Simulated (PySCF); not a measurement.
Species: C₄H₁₀N (doublet state).
SMILES with atom numbers: `[CH2:1][C:2]([CH3:3])([CH3:4])[NH2:5]` (hydrogens: H6, H7 on C1; H8, H9, H10 on C3; H11, H12, H13 on C4; H14, H15 on N5)

Cartesian coordinates in Å at the GFN2-xTB level; atoms count from 1:
```
atom  x, y, z in Å
C1     0.7840   -0.2813    1.2671
C2    -0.0030    0.0316    0.0534
C3    -0.8914   -1.1423   -0.3624
C4     0.8952    0.4671   -1.1050
N5    -0.9056    1.1676    0.3604
H6     0.3386   -0.8521    2.0609
H7     1.6746    0.2759    1.4913
H8    -1.4969   -1.4747    0.4780
H9    -1.5537   -0.8316   -1.1657
H10   -0.2816   -1.9750   -0.7015
H11    0.2853    0.7438   -1.9604
H12    1.4968    1.3260   -0.8159
H13    1.5620   -0.3429   -1.3877
H14   -1.5396    0.9182    1.1124
H15   -0.3691    1.9777    0.6532
```

The hyperfine couplings belong to this conformer and change with its torsions.

Theory: PySCF, UKS B3LYP, pcH-1 on C H N, non-relativistic, mean-field spin-orbit, GIAO. The structure is a single GFN2-xTB conformer in the gas phase; no vibrational or solvent corrections. Couplings are sensitive to structure, and on GFN2-xTB geometries they can be far from those on DFT ones. The SCF solution wasn't tested for stability.

Q: Predict the first-order ENDOR lines of C1, C2, C3/C4, H6/H7, H14/H15 and H8 (×6) under fast tumbling at B = 342.5 mT (X band).

A: ν± = |νn ± a/2|, one line for each electron-spin manifold; νn = |g_N| × 7.62259 MHz/T × B.

| nuclei | isotope | g_N | νn (MHz) | a_iso (MHz) | lower line (MHz) | upper line (MHz) |
| --- | --- | --- | --- | --- | --- | --- |
| C1 | 13C | 1.4048 | 3.67 | 89.78 | 41.22 | 48.56 |
| C2 | 13C | 1.4048 | 3.67 | -27.05 | 9.86 | 17.19 |
| C3/C4 | 13C | 1.4048 | 3.67 | 5.18 | 1.08 | 6.26 |
| H6/H7 | 1H | 5.5857 | 14.58 | -57.51 | 14.17 | 43.34 |
| H14/H15 | 1H | 5.5857 | 14.58 | -7.36 | 10.90 | 18.26 |
| H8 (×6) | 1H | 5.5857 | 14.58 | 1.69 | 13.74 | 15.43 |

The rows for 13C, of low natural abundance, apply to labelled samples.

Q: Which pairs are centred on the nuclear Larmor frequency, and which on half the coupling?

A: Centred on νn, since |a| < 2νn: C3/C4, H14/H15 and H8 (×6). Centred on |a|/2 and split by 2νn: C1, C2 and H6/H7.

Couplings of abundant isotopes left out: N5 (2.4 MHz).

Nuclei that the bonding pattern makes equivalent are averaged, as if the motion that swaps them (rotation, inversion, ring flip) were fast. The six 1H nuclei of mean +1.7 MHz run from -1.2 to 5.5 MHz in the frozen geometry.

Largest spin populations (Mulliken): C1 (+1.03), N5 (+0.12) and C2 (-0.07). No atom but C1 exceeds +0.15. The positive populations add up to 1.16 and the negative ones to -0.16, together 2S = 1. The angles at C1 add up to 357.7°, so it is nearly planar; its axial dipolar tensor and the negative couplings of its protons fit spin in a p orbital normal to that plane.

The PySCF run behind this (15 atoms in its input) took 30 s of wall time on one thread of Intel Xeon Platinum 8488C, with a peak memory of 0.93 GiB. The host was shared, so the time is rough.
